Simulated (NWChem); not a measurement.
# [S2]−: levels of theory compared

We compute a comparison of 5 runs (UHF/3-21G, UHF/6-31G**, UHF/def2-SVP, UTPSSh/6-31G*, UCCSD(T)/6-31+G*) of [S2]−. 

Program for the calculation: NWChem 7.3.0.

## 1. The structure to begin with

The species is [S2]− (2 atoms), meant as a doublet with charge -1. The coordinates come from a GFN2-xTB relaxation.

Bond lengths: S1–S2 1.977 Å.

## 2. Energy and forces at UHF/3-21G (run 1)

The input, run.py:

```python
from ase import Atoms
from ase.calculators.nwchem import NWChem

atoms = Atoms(['S', 'S'], positions=[
    [0.678550, -0.576410, -0.430000],
    [-0.678550, 0.576410, 0.430000],
])

calc = NWChem(
    label='nw',
    theory='scf',
    memory='2200 mb',
    basis='3-21G',
    basispar='spherical bse',
    charge=-1,
    scf={'nopen': '1', 'uhf': None, 'thresh': '1e-08', 'maxiter': '80'},
)
atoms.calc = calc

forces = atoms.get_forces()
e = atoms.get_potential_energy()
print(f"E = {e:.6f} eV")
print("forces (eV/A):")
for s, f in zip(atoms.symbols, forces):
    print(f"{s:2s} {f[0]:10.5f} {f[1]:10.5f} {f[2]:10.5f}")
```

Command:

```console
$ export ASE_NWCHEM_COMMAND="nwchem PREFIX.nwi > PREFIX.nwo"
$ python run.py
```

The program printed:

```text
E = -21528.159671 eV
forces (eV/A):
S     3.10481   -2.63749   -1.96756
S    -3.10481    2.63749    1.96756
```

The calculator wrote nw.nwi:

```
title "nw"

permanent_dir nw

scratch_dir nw

start nw

geometry units angstrom nocenter noautosym noautoz
  S  6.7854999999999999e-01 -5.7640999999999998e-01 -4.2999999999999999e-01
  S  -6.7854999999999999e-01 5.7640999999999998e-01 4.2999999999999999e-01
end

charge -1

memory 2200 mb

basis spherical bse noprint
   * library 3-21G
end

scf
  nopen 1
  uhf
  thresh 1e-08
  maxiter 80
end

task scf gradient
```

nw.nwo:

```text
Northwest Computational Chemistry Package (NWChem) 7.3.0
             --------------------------------------------------------

           Job information
           ---------------

    nwchem branch   = 7.3.0
    use scalapack   = T
    input           = nw.nwi
    prefix          = nw.
    data base       = nw/nw.db
    status          = startup
    nproc           =        1

           Memory information
           ------------------

[... 5 lines left out ...]
    hardfail = no
[... 92 lines left out ...]
 1-e energy   =   -1269.856759
[... 9 lines left out ...]
 Convergence threshold     :          1.000E-08
[... 16 lines left out ...]
      One electron energy =  -1240.050043838408
[... 9 lines left out ...]
          Final alpha eigenvalues
[... 218 lines left out ...]
                     UHF Final Beta Molecular Orbital Analysis
[... 225 lines left out ...]
                 ----------------------------------------
                 |  Time  |  1-e(secs)   |  2-e(secs)   |
                 ----------------------------------------
                 |  CPU   |       0.00   |       0.02   |
                 ----------------------------------------
                 |  WALL  |       0.00   |       0.02   |
                 ----------------------------------------

 Task  times  cpu:        0.2s     wall:        0.2s
 Total times  cpu:        0.3s     wall:        0.3s
```

Wall time 1.2 s (1 thread of AMD EPYC 9R45 (Zen 5), shared host); peak memory 0.099 GiB.

## 3. Energy and gradient at UHF/6-31G(d,p) (spherical functions) (run 2)

The input, s2.nw:

```
start s2
title "S2"
memory 2200 mb
charge -1

geometry noautosym nocenter noautoz
  S     0.678550   -0.576410   -0.430000
  S    -0.678550    0.576410    0.430000
end

basis "ao basis" spherical bse
  * library 6-31G**
end

scf
  nopen 1
  uhf
  thresh 1e-08
  maxiter 80
  noprint "final vectors analysis"
end

task scf gradient
```

Command:

```console
$ nwchem s2.nw > s2.out
```

The program printed:

```text
[...]
  functions       =    36
[...]
  wavefunction    = UHF
[...]
         Total SCF energy =   -795.043051866453
      One electron energy =  -1244.384180969152
      Two electron energy =    380.834074947922
 Nuclear repulsion energy =     68.507054154777
                       Sz =      0.5000
                 Sz(Sz+1) =      0.7500
                      S^2 =      0.7633
[...]
                         UHF ENERGY GRADIENTS
    atom               coordinates                        gradient
                 x          y          z           x          y          z
   1 S       1.282274  -1.089257  -0.812582   -0.008022   0.006814   0.005083
   2 S      -1.282274   1.089257   0.812582    0.008022  -0.006814  -0.005083
[...]
```

It took 2.5 s on 1 thread of AMD EPYC 9R45 (Zen 5), shared host; peak memory 0.1 GiB.

Run 3 isn't shown in full; the table further down has it.

## 4. Energy and forces at UTPSSh/6-31G(d) (spherical functions) (run 4)

The input, s2.nw:

```
start s2
memory stack 880 mb heap 220 mb global 1100 mb
charge -1

geometry units angstroms noautosym nocenter noautoz
 S      0.678550    -0.576410    -0.430000
 S     -0.678550     0.576410     0.430000
end

basis spherical bse
 * library 6-31G*
end

dft
 xc xctpssh
 mult 2
 grid xfine
 convergence energy 1e-08
 maxiter 100
 mulliken
 print low
end

task dft gradient
```

Command:

```console
$ nwchem s2.nw > s2.out
```

The program printed:

```text
[...]
 d= 0,ls=0.0,diis     1   -796.2286614163 -8.65D+02  3.50D-02  2.94D-01     0.6
[...]
 d= 0,ls=0.0,diis     7   -796.4095797340 -1.73D-09  4.59D-07  5.74D-11     3.1
[...]
         Total DFT energy =     -796.409579733975
      One electron energy =    -1244.812171085556
           Coulomb energy =      431.556131173203
    Exchange-Corr. energy =      -51.660593976399
 Nuclear repulsion energy =       68.507054154777
[...]
      Total Density - Mulliken Population Analysis
     ---------------------------------------------
    Atom       Charge   Shell Charges
 -----------   ------   -------------------------------------------------------
    1 S   16    16.50   2.00  2.00  5.97  1.33  2.94  0.62  1.59  0.05
    2 S   16    16.50   2.00  2.00  5.97  1.33  2.94  0.62  1.59  0.05
[...]
      <S2> =      0.7522 (Exact =     0.7500)
                         DFT ENERGY GRADIENTS
    atom               coordinates                        gradient
                 x          y          z           x          y          z
   1 S       1.282274  -1.089257  -0.812582   -0.018435   0.015660   0.011682
   2 S      -1.282274   1.089257   0.812582    0.018435  -0.015660  -0.011682
 Task  times  cpu:        3.9s     wall:        3.9s
 Total times  cpu:        3.9s     wall:        3.9s
```

Run time: 4.5 s. Hardware: 1 thread of AMD EPYC 9R45 (Zen 5), shared host; peak memory 0.12 GiB.

## 5. The energy at UCCSD(T)/6-31+G(d) (spherical functions) (run 5)

The input, run.py:

```python
from ase import Atoms
from ase.calculators.nwchem import NWChem

mol = Atoms('SS', positions=[
    [0.678550, -0.576410, -0.430000],
    [-0.678550, 0.576410, 0.430000],
])

calc = NWChem(
    label='sp',
    theory='tce',
    memory='2200 mb',
    basis='6-31+G*',
    basispar='spherical bse',
    charge=-1,
    scf={'nopen': '1', 'uhf': None, 'thresh': '1e-08', 'maxiter': '80'},
    tce={'scf': None, 'ccsd(t)': None, 'freeze': 'core 10', 'maxiter': '60'},
    task='energy',
)
mol.calc = calc

print("Total energy (eV):", round(mol.get_potential_energy(), 6))
```

Command:

```console
$ export ASE_NWCHEM_COMMAND="nwchem PREFIX.nwi > PREFIX.nwo"
$ python run.py
```

The program printed:

```text
Total energy (eV): -21641.608193
```

The calculator wrote sp.nwi:

```
title "sp"

permanent_dir sp

scratch_dir sp

start sp

geometry units angstrom nocenter noautosym noautoz
  S  6.7854999999999999e-01 -5.7640999999999998e-01 -4.2999999999999999e-01
  S  -6.7854999999999999e-01 5.7640999999999998e-01 4.2999999999999999e-01
end

charge -1

memory 2200 mb

basis spherical bse noprint
   * library 6-31+G*
end

scf
  nopen 1
  uhf
  thresh 1e-08
  maxiter 80
end
tce
  scf
  ccsd(t)
  freeze core 10
  maxiter 60
end

task tce energy
```

sp.nwo:

```text
Northwest Computational Chemistry Package (NWChem) 7.3.0
             --------------------------------------------------------

           Job information
           ---------------

    nwchem branch   = 7.3.0
    use scalapack   = T
    input           = sp.nwi
    prefix          = sp.
    data base       = sp/sp.db
    status          = startup
    nproc           =        1

           Memory information
           ------------------

[... 5 lines left out ...]
    hardfail = no
[... 91 lines left out ...]
 Total energy =    -809.977713
[... 8 lines left out ...]
         Quadratically convergent UHF
[... 17 lines left out ...]
         Total SCF energy =   -795.051823787639
[... 2 lines left out ...]
 Nuclear repulsion energy =     68.507054154777
[... 71 lines left out ...]
                    UHF Final Alpha Molecular Orbital Analysis
[... 526 lines left out ...]
 CCSD total energy / hartree       =      -795.305453155768532
[... 12 lines left out ...]
 CCSD[T]  correction energy / hartree =        -0.009284786999794
 CCSD[T] correlation energy / hartree =        -0.262914155129112
 CCSD[T] total energy / hartree       =      -795.314737942768375
 CCSD(T)  correction energy / hartree =        -0.008985221472017
 CCSD(T) correlation energy / hartree =        -0.262614589601335
 CCSD(T) total energy / hartree       =      -795.314438377240549

 Task  times  cpu:        4.9s     wall:        4.9s
 Total times  cpu:        5.0s     wall:        5.0s
```

It took 6 s on 1 thread of AMD EPYC 9R45 (Zen 5), shared host; peak memory 0.16 GiB.

## 6. All runs side by side

| run | level | iteration cap | module | energy (Eh) | HOMO energy (eV) | LUMO energy (eV) | ⟨S²⟩ | wall time |
| --- | --- | --- | --- | --- | --- | --- | --- | --- |
| 1 | UHF/3-21G | 80 | scf | -791.145282 | -1.75 | 6.42 | 0.756 | 1.2 s |
| 2 | UHF/6-31G** (spherical functions) | 80 | scf | -795.043052 | – | – | 0.763 | 2.5 s |
| 3 | UHF/def2-SVP | 80 | scf | -794.815080 | -1.17 | 7.35 | 0.762 | 1.6 s |
| 4 | UTPSSh/6-31G* (spherical functions) | 100 | dft | -796.409580 | – | – | 0.752 | 4.5 s |
| 5 | UCCSD(T)/6-31+G* (spherical functions) | 80 | tce | -795.314438 | -2.04 | 5.54 | 0.767 | 6 s |

## 7. Outcome

| quantity | value |
| --- | --- |
| run 5: total energy | -795.31444 Eh |
| run 5: HOMO energy (Hartree–Fock orbitals) (highest over α and β) | -2.04 eV |
| run 5: LUMO energy (Hartree–Fock orbitals) (lowest over α and β) | 5.54 eV |
| run 5: correlation energy (10 core orbitals frozen) | -262.6 mEh |
| run 5: (T) correction | -8.99 mEh |
| run 5: ⟨S²⟩ of the reference determinant | 0.767 |

All runs together took 16 s, the longest 6 s.
